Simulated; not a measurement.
## How the surface energy of the (111) face of fcc Al moves with the method

No measured value is used here.

| level (code) | value (J/m²) |
|---|---|
| LDA | 0.98 |
| PBE | 0.82 |
| PBEsol | 0.96 |
| RPBE | (withheld) |
| r²SCAN | 0.93 |

Question: What belongs in the gaps?

Answer: 
- RPBE, value (J/m²): 0.74

Computed faces are unreconstructed. RPBE: the PAW data were made under another functional than the one run. Each level is taken at its own relaxed cell. The program's density-functional and Hartree–Fock values are scalar-relativistic unless marked +SOC, with PAW data made under PBE.
